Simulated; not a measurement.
Two isomers of C5H8O: A = `C=C=C(C)OC`, B = `C1=COCCC1`.

Gas-phase electronic energies from the program, PBE0-D4/def2-TZVP geometries. CBS: MP2 limit from def2 TZ/QZ plus the TZ coupled-cluster correction, frozen cores. Functionals use def2-TZVPP. B3LYP here is the variant with VWN-RPA as its local correlation; programs differ in this. Each species was taken in one conformer, which may not be the lowest.

Task: Which is lower in electronic energy at CCSD(T)/CBS, and by how much? (Estimate.)

Result: Computed: B, by 160.1 kJ/mol.

Task: Give E(B) − E(A) in kJ/mol with HF/def2-TZVPP, MP2/def2-TZVPP, B2PLYP, B3LYP, PBE-D4, CCSD/def2-TZVPP, CCSD(T)/def2-TZVPP. (An estimate is asked.)

Result: Computed: HF/def2-TZVPP -151.5, MP2/def2-TZVPP -168.6, B2PLYP -147.6, B3LYP -134.9, PBE-D4 -150.2, CCSD/def2-TZVPP -160.6, CCSD(T)/def2-TZVPP -158.8. None reverses the order clearly.

Largest T1 diagnostic: 0.012.

The D4 term adds −6.7 kJ/mol with B3LYP and −3.1 kJ/mol with PBE0; it sums over pairs of atoms, weighted by their polarisabilities, and B3LYP, whose exchange is more repulsive, gets the larger term. In def2-TZVPP, CCSD(T) changes the Hartree–Fock value by −7.3 kJ/mol (the triples alone add +1.8 kJ/mol) and MP2 changes it by −17.1 kJ/mol.

Wall times of runs on species here (14 atoms): PBE-D4/def2-TZVPP single point (2 runs), 2.6 to 3 s each; CCSD(T)/def2-TZVPP single point (2 runs), 9.2 to 14 min each. They ran on 4 threads of Arm Neoverse V2 or Intel Xeon Platinum 8488C. The hosts were shared with other jobs. The program was a development build.
